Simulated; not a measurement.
The input, for the program:

```yaml
crystal:
  periodic: [false, false, false]
  atoms:
    - {symbol: Al, position_ang: [0.000000, 0.000000, 0.349567]}
    - {symbol: Ga, position_ang: [0.000000, 0.000000, -2.320933]}
    - {symbol: H, position_ang: [0.000000, 0.000000, 1.971367]}
basis:
  gaussian: {orbitals: def2-SVPD}
magnetization: {spin_polarized: true, initial_magnetization: 3}
correlation: {method: mp2, electrons: outside_noble_gas}
scf: {lower_state_search: off}
```

```sh
$ dft run in.yaml --threads 1 --pin off --events-out ev --progress --plain --max-ram 2393MiB
```

Output:

```
these checks for a lower state are left out or cut short: stability, starts, cluster_reference, orbital_swaps, neighbouring_geometries, increment
652 factors; integrals over basis functions are off by at most 1.0e-3 eV
mean field evaluation 1: about -58921.0622 eV, gradient 5.8e0 eV
mean field evaluation 2: about -58921.0661 eV, gradient 5.8e0 eV
mean field evaluation 4: about -58921.8902 eV, gradient 1.9e0 eV
mean field evaluation 8: about -58921.9641 eV, gradient 2.5e-1 eV
mean field -58921.96780688 eV, -2165.3423781585 hartree, gradient 3.4e-6 eV, S^2 3.787026; 0 other end points of the search recorded, 0 dependent functions left out
19 core orbitals not correlated: weight in the atoms' cores, before any rotation towards them, 1.000 or more for the frozen orbitals, at most 0.000 for the correlated occupied ones
reference -58921.96780688 eV, -2165.3423781585 hartree; 5, 2 occupied and 46, 49 virtual orbitals, 652 factors
second order -2.37828792 eV of doubles, -0.00000000 eV of singles
Total energy: -58924.34609479 eV, -2165.4297786274 hartree
Checks for a lower state left out: stability, starts, cluster_reference, orbital_swaps, neighbouring_geometries, increment
```

Ran on 1 thread of Arm Neoverse V1, shared host: 0.85 s wall, 0.13 GiB peak host memory.
